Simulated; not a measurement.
**Volume per atom (Å³) in related cells**

A. Ga (Cmce)
B. Ge (diamond, Fd-3m)

Plane-wave PAW calculations with the program, its PAW set soft_1. Each column's cells are at rest at that level. The structures are the rest points that the relaxations reached, not proven lowest.

```csv
cell,PBE
A,20.33
B,23.91
```

With PBE the value of B exceeds that of A by 3.58 Å³.
